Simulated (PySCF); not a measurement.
Molecule: `[SiH3]Cl`, ClH₃Si.

Molfile (atoms numbered from 1):
```
ClH3Si
     RDKit          3D

  5  4  0  0  0  0  0  0  0  0999 V2000
   -0.1202   -0.0054   -0.0114 Si  0  0  0  0  0  4  0  0  0  0  0  0
    1.9432    0.1024    0.0625 Cl  0  0  0  0  0  0  0  0  0  0  0  0
   -0.5155   -1.0243   -1.0226 H   0  0  0  0  0  0  0  0  0  0  0  0
   -0.6593    1.3286   -0.3946 H   0  0  0  0  0  0  0  0  0  0  0  0
   -0.6309   -0.3957    1.3317 H   0  0  0  0  0  0  0  0  0  0  0  0
  1  2  1  0
  1  3  1  0
  1  4  1  0
  1  5  1  0
M  END
```

Spin–spin couplings on one PBE0-D3(BJ)/def2-SVP geometry, PySCF, gas phase, non-relativistic, equivalent pairs averaged; isotopes $^{29}$Si, $^{1}$H; functional B3LYP.

Q: How do the couplings (Hz) change with the basis set? Times are CPU seconds on shared hosts with different chips, so compare them loosely. Far from the basis limit: 6-31G*, pcJ-0, def2-TZVP, cc-pVTZ.

A: 
| basis set | functions | $^{1}J$(Si1,H3) | $^{2}J$(H3,H4) | core-s |
| --- | --- | --- | --- | --- |
| 6-31G* | 42 | -210.5 | 10.9 | 1.4 |
| pcJ-0 | 43 | -239.6 | 9.7 | 1.4 |
| pcJ-1 | 92 | -250.9 | 14.1 | 3.2 |
| def2-TZVP | 92 | -196.2 | 11.8 | 4 |
| cc-pVTZ | 110 | -184.5 | 11.3 | 3.7 |
| pcJ-2 | 180 | -251.5 | 15.3 | 7.6 |
| aug-cc-pVTZ-J | 196 | -249.8 | 15.7 | 9.6 |

The Fermi-contact term samples the wavefunction at the nucleus, which is why sets with added tight s functions (names with J) are made for couplings.

Hardware for the timed runs behind this: one thread of Arm Neoverse V1 or Intel Xeon Platinum 8375C (where recorded). Some machines were shared with other jobs.
